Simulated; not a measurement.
Nudged elastic band run: C5H12S

input.yaml

```yaml
crystal:
  periodic: [false, false, false]
  atoms:
    - { symbol: C, position_ang: [-2.55291, -0.613916, -0.457566] }
    - { symbol: C, position_ang: [-1.185897, -0.858629, 0.176512] }
    - { symbol: C, position_ang: [-0.187705, 0.256724, -0.127012] }
    - { symbol: C, position_ang: [1.185474, 0.110064, 0.536389] }
    - { symbol: C, position_ang: [2.030294, 1.373478, 0.388445] }
    - { symbol: S, position_ang: [2.110971, -1.38126, -0.027587] }
    - { symbol: H, position_ang: [-2.999138, 0.317941, -0.099335] }
    - { symbol: H, position_ang: [-2.477435, -0.547269, -1.546494] }
    - { symbol: H, position_ang: [-3.24483, -1.425725, -0.222813] }
    - { symbol: H, position_ang: [-0.786543, -1.81292, -0.17076] }
    - { symbol: H, position_ang: [-1.301083, -0.950355, 1.262196] }
    - { symbol: H, position_ang: [-0.053783, 0.350733, -1.210577] }
    - { symbol: H, position_ang: [-0.611528, 1.210173, 0.20945] }
    - { symbol: H, position_ang: [1.043059, -0.092526, 1.600989] }
    - { symbol: H, position_ang: [1.509642, 2.230477, 0.824567] }
    - { symbol: H, position_ang: [2.992457, 1.262422, 0.887761] }
    - { symbol: H, position_ang: [2.218078, 1.597323, -0.664843] }
    - { symbol: H, position_ang: [2.273376, -1.015334, -1.307322] }
basis:
  gaussian: { orbitals: cc-pVDZ }
hamiltonian:
  xc: hf
neb:
  order_check: false
  images: 9
  f_tol: 0.03
  max_iterations: 44
  final_atoms:
    - { symbol: C, position_ang: [-2.54471122, -0.57193431, -0.43232836] }
    - { symbol: C, position_ang: [-1.16937769, -0.73833091, 0.21056824] }
    - { symbol: C, position_ang: [-0.18840226, 0.36767733, -0.18309614] }
    - { symbol: C, position_ang: [1.14625731, 0.36851976, 0.53844716] }
    - { symbol: C, position_ang: [1.96077705, 1.6400758, 0.36893814] }
    - { symbol: S, position_ang: [2.13464765, -1.02338891, 0.37187631] }
    - { symbol: H, position_ang: [-3.00737807, 0.37246742, -0.13323024] }
    - { symbol: H, position_ang: [-2.4755767, -0.57533263, -1.52371326] }
    - { symbol: H, position_ang: [-3.21949391, -1.37987313, -0.13944468] }
    - { symbol: H, position_ang: [-0.77314771, -1.71951355, -0.07679992] }
    - { symbol: H, position_ang: [-1.26808922, -0.75088102, 1.29987299] }
    - { symbol: H, position_ang: [-0.07146485, 0.36156095, -1.28299165] }
    - { symbol: H, position_ang: [-0.65850617, 1.32960267, 0.04873894] }
    - { symbol: H, position_ang: [1.38141511, -2.02806545, 0.84184383] }
    - { symbol: H, position_ang: [1.42868698, 2.46738153, 0.84780086] }
    - { symbol: H, position_ang: [2.93710847, 1.56868084, 0.85561194] }
    - { symbol: H, position_ang: [2.13314705, 1.94200325, -0.67744819] }
    - { symbol: H, position_ang: [2.2166072, -1.61924866, -0.88264598] }
  initial_path:
    images:
      - { positions_ang: [[-2.55291, -0.613916, -0.457566], [-1.185897, -0.858629, 0.176512], [-0.187705, 0.256724, -0.127012], [1.185474, 0.110064, 0.536389], [2.030294, 1.373478, 0.388445], [2.110971, -1.38126, -0.027587], [-2.999138, 0.317941, -0.099335], [-2.477435, -0.547269, -1.546494], [-3.24483, -1.425725, -0.222813], [-0.786543, -1.81292, -0.17076], [-1.301083, -0.950355, 1.262196], [-0.053783, 0.350733, -1.210577], [-0.611528, 1.210173, 0.20945], [1.043059, -0.092526, 1.600989], [1.509642, 2.230477, 0.824567], [2.992457, 1.262422, 0.887761], [2.218078, 1.597323, -0.664843], [2.273376, -1.015334, -1.307322]] }
      - { positions_ang: [[-2.54338674, -0.61828216, -0.46128201], [-1.19233538, -0.8494007, 0.18034062], [-0.20092688, 0.26639546, -0.13491883], [1.1864978, 0.12982533, 0.54814912], [2.01999349, 1.38425794, 0.3774772], [2.10195439, -1.35811241, -0.00385496], [-2.99475912, 0.32634111, -0.11552544], [-2.4617386, -0.55076183, -1.55464062], [-3.2450254, -1.41599479, -0.21642053], [-0.79344397, -1.80705545, -0.15302919], [-1.31717464, -0.92827694, 1.27008894], [-0.04954443, 0.34712496, -1.21234756], [-0.63597168, 1.22662929, 0.18420209], [1.14250782, -0.27931785, 1.6102761], [1.49809384, 2.2487247, 0.7985878], [2.97939395, 1.29372391, 0.89410052], [2.21771065, 1.59722743, -0.67488942], [2.25065391, -1.001647, -1.28431382]] }
      - { positions_ang: [[-2.53386348, -0.62264832, -0.46499801], [-1.19877377, -0.84017239, 0.18416924], [-0.21414876, 0.27606691, -0.14282566], [1.18752159, 0.14958665, 0.55990924], [2.00969297, 1.39503788, 0.36650939], [2.09293779, -1.33496482, 0.01987707], [-2.99038024, 0.33474122, -0.13171588], [-2.44604219, -0.55425467, -1.56278724], [-3.24522079, -1.40626457, -0.21002806], [-0.80034495, -1.8011909, -0.13529838], [-1.33326629, -0.90619889, 1.27798188], [-0.04530586, 0.34351692, -1.21411812], [-0.66041536, 1.24308558, 0.15895418], [1.24195665, -0.46610971, 1.6195632], [1.48654568, 2.2669724, 0.7726086], [2.9663309, 1.32502583, 0.90044004], [2.21734329, 1.59713187, -0.68493584], [2.22793182, -0.98795999, -1.26130564]] }
      - { positions_ang: [[-2.52434022, -0.62701448, -0.46871402], [-1.20521215, -0.83094409, 0.18799785], [-0.22737063, 0.28573837, -0.15073249], [1.18854539, 0.16934798, 0.57166937], [1.99939246, 1.40581781, 0.35554159], [2.08392118, -1.31181723, 0.04360911], [-2.98600135, 0.34314133, -0.14790633], [-2.43034579, -0.5577475, -1.57093387], [-3.24541619, -1.39653436, -0.20363558], [-0.80724592, -1.79532635, -0.11756757], [-1.34935793, -0.88412083, 1.28587482], [-0.04106728, 0.33990888, -1.21588868], [-0.68485905, 1.25954188, 0.13370628], [1.34140547, -0.65290156, 1.62885029], [1.47499753, 2.2852201, 0.7466294], [2.95326784, 1.35632774, 0.90677956], [2.21697594, 1.5970363, -0.69498225], [2.20520973, -0.97427299, -1.23829746]] }
      - { positions_ang: [[-2.51481696, -0.63138064, -0.47243003], [-1.21165054, -0.82171579, 0.19182647], [-0.24059251, 0.29540982, -0.15863933], [1.18956918, 0.18910931, 0.58342949], [1.98909194, 1.41659775, 0.34457378], [2.07490458, -1.28866965, 0.06734114], [-2.98162247, 0.35154145, -0.16409677], [-2.41464939, -0.56124033, -1.57908049], [-3.24561158, -1.38680414, -0.19724311], [-0.8141469, -1.7894618, -0.09983676], [-1.36544957, -0.86204278, 1.29376776], [-0.03682871, 0.33630084, -1.21765924], [-0.70930273, 1.27599817, 0.10845837], [1.44085429, -0.83969341, 1.63813739], [1.46344937, 2.30346781, 0.72065019], [2.94020479, 1.38762965, 0.91311907], [2.21660858, 1.59694073, -0.70502867], [2.18248763, -0.96058598, -1.21528928]] }
      - { positions_ang: [[-2.50529371, -0.6357468, -0.47614603], [-1.21808892, -0.81248748, 0.19565509], [-0.25381439, 0.30508128, -0.16654616], [1.19059298, 0.20887063, 0.59518961], [1.97879143, 1.42737769, 0.33360598], [2.06588797, -1.26552206, 0.09107318], [-2.97724359, 0.35994156, -0.18028721], [-2.39895299, -0.56473317, -1.58722711], [-3.24580698, -1.37707393, -0.19085064], [-0.82104787, -1.78359725, -0.08210596], [-1.38154122, -0.83996472, 1.3016607], [-0.03259014, 0.3326928, -1.2194298], [-0.73374641, 1.29245446, 0.08321046], [1.54030312, -1.02648526, 1.64742449], [1.45190121, 2.32171551, 0.69467099], [2.92714174, 1.41893157, 0.91945859], [2.21624123, 1.59684516, -0.71507509], [2.15976554, -0.94689898, -1.19228109]] }
      - { positions_ang: [[-2.51317721, -0.6229843, -0.4673825], [-1.20834668, -0.79765617, 0.19863772], [-0.24073196, 0.31760049, -0.16985615], [1.18172584, 0.24080046, 0.58384112], [1.97518855, 1.46991731, 0.34067241], [2.07963991, -1.21709543, 0.1472338], [-2.98327049, 0.36244673, -0.17087582], [-2.41427773, -0.56685306, -1.57452434], [-3.24054437, -1.37763377, -0.18056945], [-0.81146784, -1.77078051, -0.08104475], [-1.35885082, -0.82214798, 1.30130316], [-0.04036508, 0.33846643, -1.23214217], [-0.71869836, 1.2998841, 0.07631616], [1.50852551, -1.2268013, 1.48630836], [1.44725836, 2.35084871, 0.72529696], [2.92913509, 1.44888142, 0.90668926], [2.19962239, 1.66587678, -0.70754971], [2.17113387, -1.08136891, -1.13035407]] }
      - { positions_ang: [[-2.52106071, -0.61022181, -0.45861896], [-1.19860443, -0.78282486, 0.20162035], [-0.22764954, 0.3301197, -0.17316615], [1.17285871, 0.27273028, 0.57249263], [1.97158568, 1.51245693, 0.34773884], [2.09339184, -1.1686688, 0.20339443], [-2.98929738, 0.3649519, -0.16146442], [-2.42960247, -0.56897295, -1.56182157], [-3.23528175, -1.37819361, -0.17028826], [-0.80188781, -1.75796377, -0.07998354], [-1.33616042, -0.80433124, 1.30094562], [-0.04814002, 0.34424006, -1.24485454], [-0.70365031, 1.30731374, 0.06942185], [1.47674791, -1.42711734, 1.32519223], [1.44261552, 2.37998192, 0.75592294], [2.93112843, 1.47883127, 0.89391993], [2.18300356, 1.7349084, -0.70002433], [2.1825022, -1.21583885, -1.06842705]] }
      - { positions_ang: [[-2.52894421, -0.59745931, -0.44985543], [-1.18886218, -0.76799354, 0.20460298], [-0.21456711, 0.34263891, -0.17647614], [1.16399158, 0.30466011, 0.56114414], [1.9679828, 1.55499656, 0.35480528], [2.10714378, -1.12024217, 0.25955505], [-2.99532428, 0.36745708, -0.15205303], [-2.44492721, -0.57109284, -1.5491188], [-3.23001914, -1.37875345, -0.16000707], [-0.79230778, -1.74514703, -0.07892233], [-1.31347002, -0.7865145, 1.30058807], [-0.05591497, 0.35001369, -1.25756691], [-0.68860227, 1.31474339, 0.06252755], [1.44497031, -1.62743337, 1.16407609], [1.43797267, 2.40911512, 0.78654891], [2.93312178, 1.50878113, 0.8811506], [2.16638472, 1.80394002, -0.69249895], [2.19387053, -1.35030878, -1.00650002]] }
      - { positions_ang: [[-2.53682772, -0.58469681, -0.44109189], [-1.17911994, -0.75316223, 0.20758561], [-0.20148469, 0.35515812, -0.17978614], [1.15512444, 0.33658994, 0.54979565], [1.96437992, 1.59753618, 0.36187171], [2.12089571, -1.07181554, 0.31571568], [-3.00135118, 0.36996225, -0.14264163], [-2.46025196, -0.57321274, -1.53641603], [-3.22475653, -1.37931329, -0.14972588], [-0.78272775, -1.73233029, -0.07786112], [-1.29077962, -0.76869776, 1.30023053], [-0.06368991, 0.35578732, -1.27027928], [-0.67355422, 1.32217303, 0.05563324], [1.41319271, -1.82774941, 1.00295996], [1.43332982, 2.43824833, 0.81717488], [2.93511513, 1.53873098, 0.86838127], [2.14976589, 1.87297164, -0.68497357], [2.20523887, -1.48477872, -0.944573]] }
      - { positions_ang: [[-2.54471122, -0.57193431, -0.43232836], [-1.16937769, -0.73833091, 0.21056824], [-0.18840226, 0.36767733, -0.18309614], [1.14625731, 0.36851976, 0.53844716], [1.96077705, 1.6400758, 0.36893814], [2.13464765, -1.02338891, 0.37187631], [-3.00737807, 0.37246742, -0.13323024], [-2.4755767, -0.57533263, -1.52371326], [-3.21949391, -1.37987313, -0.13944468], [-0.77314771, -1.71951355, -0.07679992], [-1.26808922, -0.75088102, 1.29987299], [-0.07146485, 0.36156095, -1.28299165], [-0.65850617, 1.32960267, 0.04873894], [1.38141511, -2.02806545, 0.84184383], [1.42868698, 2.46738153, 0.84780086], [2.93710847, 1.56868084, 0.85561194], [2.13314705, 1.94200325, -0.67744819], [2.2166072, -1.61924866, -0.88264598]] }
```

Command:

```bash
$ dft run input.yaml --threads 2 --pin off --max-ram 3072MiB --backend cpu --events-out ev --progress --plain --runs-dir out
```

Output, in part (warnings, iteration lines):

```
NEB end point (image 0): max|allowed force component| = 1.011e-2 eV/Å (the criterion of neb.relax_end_points is 1.000e-2)
NEB end point (image 10): max|allowed force component| = 1.176e-2 eV/Å (the criterion of neb.relax_end_points is 1.000e-2)
NEB iter   1: max|band force component| = 4.570e0 eV/Å  barrier→ = 6.5165 eV  barrier← = 2.8655 eV  Δτ_max = 0.2000 Å  (405 SCF iters)
NEB iter   2: max|band force component| = 2.686e0 eV/Å  barrier→ = 5.5151 eV  barrier← = 1.8640 eV  Δτ_max = 0.2000 Å  (302 SCF iters)
NEB iter   3: max|band force component| = 3.729e0 eV/Å  barrier→ = 5.1775 eV  barrier← = 1.5265 eV  Δτ_max = 0.1002 Å  (303 SCF iters)
NEB iter   4: max|band force component| = 2.143e0 eV/Å  barrier→ = 5.0937 eV  barrier← = 1.4426 eV  Δτ_max = 0.2000 Å  (302 SCF iters)
NEB iter   5: max|band force component| = 1.471e0 eV/Å  barrier→ = 4.9658 eV  barrier← = 1.3147 eV  Δτ_max = 0.1998 Å  (305 SCF iters)
NEB iter   6: max|band force component| = 1.325e0 eV/Å  barrier→ = 4.6562 eV  barrier← = 1.0052 eV  Δτ_max = 0.1968 Å  (309 SCF iters)
NEB iter   7: max|band force component| = 1.642e0 eV/Å  barrier→ = 4.1969 eV  barrier← = 0.5459 eV  Δτ_max = 0.0999 Å  (313 SCF iters)
NEB iter   8: max|band force component| = 1.439e0 eV/Å  barrier→ = 4.0153 eV  barrier← = 0.3643 eV  Δτ_max = 0.1023 Å  (315 SCF iters)
NEB iter   9: max|band force component| = 9.345e-1 eV/Å  barrier→ = 3.8280 eV  barrier← = 0.1769 eV  Δτ_max = 0.1012 Å  (313 SCF iters)
NEB iter  10: max|band force component| = 6.512e-1 eV/Å  barrier→ = 3.7342 eV  barrier← = 0.0832 eV  Δτ_max = 0.2000 Å  (314 SCF iters)
NEB iter  11: max|band force component| = 1.350e0 eV/Å  barrier→ = 3.7780 eV  barrier← = 0.1270 eV  Δτ_max = 0.1002 Å  (316 SCF iters)
NEB iter  12: max|band force component| = 1.136e0 eV/Å  barrier→ = 3.7109 eV  barrier← = 0.0598 eV  Δτ_max = 0.1000 Å  (318 SCF iters)
NEB iter  13: max|band force component| = 1.037e0 eV/Å  barrier→ = 3.6945 eV  barrier← = 0.0435 eV  Δτ_max = 0.1000 Å  (317 SCF iters)
NEB iter  14: max|band force component| = 7.151e-1 eV/Å  barrier→ = 3.6831 eV  barrier← = 0.0321 eV  Δτ_max = 0.2000 Å  (319 SCF iters)
NEB iter  15: max|band force component| = 1.427e0 eV/Å  barrier→ = 3.6809 eV  barrier← = 0.0299 eV  Δτ_max = 0.1001 Å  (318 SCF iters)
NEB iter  16: max|band force component| = 6.946e-1 eV/Å  barrier→ = 3.6982 eV  barrier← = 0.0472 eV  Δτ_max = 0.1627 Å  (325 SCF iters)
NEB iter  17: max|band force component| = 9.614e-1 eV/Å  barrier→ = 3.6877 eV  barrier← = 0.0366 eV  CI = image 5  Δτ_max = 0.2000 Å  (319 SCF iters)
NEB iter  18: max|band force component| = 6.864e-1 eV/Å  barrier→ = 3.7052 eV  barrier← = 0.0542 eV  CI = image 5  Δτ_max = 0.1979 Å  (316 SCF iters)
NEB iter  19: max|band force component| = 7.011e-1 eV/Å  barrier→ = 3.7498 eV  barrier← = 0.0988 eV  CI = image 5  Δτ_max = 0.0990 Å  (324 SCF iters)
NEB iter  20: max|band force component| = 4.090e-1 eV/Å  barrier→ = 3.7333 eV  barrier← = 0.0822 eV  CI = image 5  Δτ_max = 0.1977 Å  (326 SCF iters)
NEB iter  21: max|band force component| = 3.760e-1 eV/Å  barrier→ = 3.6937 eV  barrier← = 0.0427 eV  CI = image 5  Δτ_max = 0.1998 Å  (318 SCF iters)
NEB iter  22: max|band force component| = 7.190e-1 eV/Å  barrier→ = 3.6803 eV  barrier← = 0.0292 eV  CI = image 9  Δτ_max = 0.1000 Å  (320 SCF iters)
NEB iter  23: max|band force component| = 9.760e-1 eV/Å  barrier→ = 3.6838 eV  barrier← = 0.0327 eV  CI = image 9  Δτ_max = 0.2000 Å  (324 SCF iters)
NEB iter  24: max|band force component| = 2.865e0 eV/Å  barrier→ = 3.7982 eV  barrier← = 0.1472 eV  CI = image 5  Δτ_max = 0.1000 Å  (324 SCF iters)
NEB iter  25: max|band force component| = 1.423e0 eV/Å  barrier→ = 3.6874 eV  barrier← = 0.0364 eV  CI = image 9  Δτ_max = 0.2000 Å  (325 SCF iters)
NEB iter  26: max|band force component| = 6.786e-1 eV/Å  barrier→ = 3.7365 eV  barrier← = 0.0854 eV  CI = image 9  Δτ_max = 0.2000 Å  (322 SCF iters)
NEB iter  27: max|band force component| = 3.174e0 eV/Å  barrier→ = 3.7553 eV  barrier← = 0.1043 eV  CI = image 9  Δτ_max = 0.1006 Å  (330 SCF iters)
NEB iter  28: max|band force component| = 4.964e-1 eV/Å  barrier→ = 3.8069 eV  barrier← = 0.1559 eV  CI = image 9  Δτ_max = 0.2000 Å  (322 SCF iters)
NEB iter  29: max|band force component| = 3.122e0 eV/Å  barrier→ = 4.0533 eV  barrier← = 0.4023 eV  CI = image 5  Δτ_max = 0.1018 Å  (327 SCF iters)
NEB iter  30: max|band force component| = 2.801e0 eV/Å  barrier→ = 3.8714 eV  barrier← = 0.2204 eV  CI = image 5  Δτ_max = 0.2000 Å  (323 SCF iters)
NEB iter  31: max|band force component| = 3.512e0 eV/Å  barrier→ = 4.0711 eV  barrier← = 0.4200 eV  CI = image 9  Δτ_max = 0.0999 Å  (325 SCF iters)
NEB iter  32: max|band force component| = 1.116e0 eV/Å  barrier→ = 3.7309 eV  barrier← = 0.0798 eV  CI = image 9  Δτ_max = 0.2000 Å  (315 SCF iters)
NEB iter  33: max|band force component| = 6.310e-1 eV/Å  barrier→ = 3.7508 eV  barrier← = 0.0998 eV  CI = image 9  Δτ_max = 0.2000 Å  (317 SCF iters)
NEB iter  34: max|band force component| = 3.994e-1 eV/Å  barrier→ = 3.8111 eV  barrier← = 0.1601 eV  CI = image 9  Δτ_max = 0.2000 Å  (324 SCF iters)
NEB iter  35: max|band force component| = 1.056e0 eV/Å  barrier→ = 3.8902 eV  barrier← = 0.2391 eV  CI = image 9  Δτ_max = 0.1004 Å  (325 SCF iters)
NEB iter  36: max|band force component| = 5.585e-1 eV/Å  barrier→ = 3.9120 eV  barrier← = 0.2610 eV  CI = image 9  Δτ_max = 0.1004 Å  (325 SCF iters)
NEB iter  37: max|band force component| = 1.644e0 eV/Å  barrier→ = 3.9227 eV  barrier← = 0.2717 eV  CI = image 9  Δτ_max = 0.0502 Å  (320 SCF iters)
NEB iter  38: max|band force component| = 6.237e-1 eV/Å  barrier→ = 3.9188 eV  barrier← = 0.2677 eV  CI = image 9  Δτ_max = 0.1005 Å  (328 SCF iters)
NEB iter  39: max|band force component| = 6.067e-1 eV/Å  barrier→ = 3.8994 eV  barrier← = 0.2483 eV  CI = image 9  Δτ_max = 0.2000 Å  (329 SCF iters)
NEB iter  40: max|band force component| = 6.388e-1 eV/Å  barrier→ = 3.8800 eV  barrier← = 0.2289 eV  CI = image 9  Δτ_max = 0.2000 Å  (329 SCF iters)
NEB iter  41: max|band force component| = 3.334e0 eV/Å  barrier→ = 3.8802 eV  barrier← = 0.2292 eV  CI = image 4  Δτ_max = 0.2000 Å  (333 SCF iters)
NEB iter  42: max|band force component| = 1.382e0 eV/Å  barrier→ = 4.0901 eV  barrier← = 0.4391 eV  CI = image 9  Δτ_max = 0.1983 Å  (326 SCF iters)
NEB iter  43: max|band force component| = 2.937e0 eV/Å  barrier→ = 3.8466 eV  barrier← = 0.1955 eV  CI = image 4  Δτ_max = 0.2000 Å  (337 SCF iters)
NEB iter  44: max|band force component| = 1.782e0 eV/Å  barrier→ = 4.1674 eV  barrier← = 0.5164 eV  CI = image 9  Δτ_max = 0.2000 Å  (328 SCF iters)
Error: NEB band did not converge after 44 iterations: max|band force component| = 1.78e0 eV/Å (threshold 3.0e-2); raise `neb.max_iterations` in a new run, which can start from the last band evaluated (`neb.initial_path`, with `crystal.atoms` and `neb.final_atoms` set to its first and last images), …
```

The run ended unconverged. The band didn't meet its force threshold, so its energies are provisional: the largest band force was still 1.78 eV/Å, and over the last iterations the top moved between 3.85 and 4.17 eV. Neighbouring images lie up to 3.0 Å apart, so the band is torn or far too coarse. The orbitals stay closed-shell, which can raise the energy where a bond breaks towards radicals; this wasn't checked here.

Final band (atoms are numbered from 1 in the order of the input):

| image | path coordinate (Å) | energy (eV) | C4–H14 (Å) | S6–H14 (Å) |
| --- | --- | --- | --- | --- |
| 0 | 0.00 | 0.00 | 1.09 | 2.34 |
| 1 | 1.42 | 0.09 | 1.09 | 2.41 |
| 2 | 2.83 | 0.06 | 1.09 | 2.39 |
| 3 | 4.25 | 2.11 | 1.05 | 2.27 |
| 4 | 5.67 | 3.75 | 1.21 | 2.03 |
| 5 | 7.24 | 3.17 | 2.58 | 1.34 |
| 6 | 8.82 | 3.20 | 2.59 | 1.35 |
| 7 | 10.39 | 3.25 | 2.51 | 1.34 |
| 8 | 11.96 | 3.53 | 2.70 | 1.34 |
| 9 | 13.53 | 4.17 | 2.42 | 1.36 |
| 10 | 16.56 | 3.65 | 2.43 | 1.34 |

The run took 22 min on 2 threads of Arm Neoverse V1, with other jobs on the host, peak memory 0.41 GiB.
